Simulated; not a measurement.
Worked example: correlation energy of BS, doublet

Geometry: a point of a stretch scan, not a stationary point.

```xyz
2

B     0.0000    0.0000    0.0000
S     0.0000    0.0000    2.9090
```

Basis 6-31G. Only valence electrons are correlated (noble-gas cores frozen), which leaves 9 electrons in 16 orbitals. R marks a restricted (for open shells ROHF) determinant.

Full CI is exact within this basis and frozen core; it isn't the basis-set limit.

Runs differ by some tens of microhartree through their thresholds and, for an open shell, their frozen cores, so steps under 0.03 kcal/mol mean nothing.

```tsv
level	total energy (hartree)
RHF	-421.976695
RMP2	-422.056613
RCCSD	-422.092749
RCCSD(T)	-422.097532
RCCSDT	-422.099446
RCCSDT(Q)	-422.100180
RCCSDTQ	-422.100128
full CI	-422.100078
```

Task: What is the correlation energy at full CI, and what share of it do RMP2 and RCCSD(T) recover?

Result: E(corr) = -422.100078 − (-421.976695) = -0.123383 hartree = -3.357 eV. RMP2: -0.079918 / -0.123383 = 64.77 %. RCCSD(T): -0.120837 / -0.123383 = 97.94 %.

Task: By how many kcal/mol does RCCSD(T) miss full CI (1 hartree = 627.509 kcal/mol), and which steps make up the rest?

Result: -422.097532 − (-422.100078) = 0.002546 hartree = 1.60 kcal/mol. Steps: RCCSDT − RCCSD(T) = -1.20, RCCSDT(Q) − RCCSDT = -0.46, RCCSDTQ − RCCSDT(Q) = 0.03, full CI − RCCSDTQ = 0.03 kcal/mol. With more than one leading determinant such errors change with state and geometry, and needn't cancel in differences.

Time and hardware: 24 timed runs behind this (inputs of 2 atoms) took 0.57 to 49 s of wall time each (median 3.2 s), on one thread of Arm Neoverse V2. Of these: CCSD(T)/6-31G (2 runs), 2.2 to 3.1 s each; CCSDT(Q)/6-31G (2 runs), 6 to 6.5 s each; CCSDTQ/6-31G (2 runs), 44 to 45 s each. The times give a sense of scale, and aren't a controlled comparison. The hosts were shared, so the times are rough. The program was a development build.
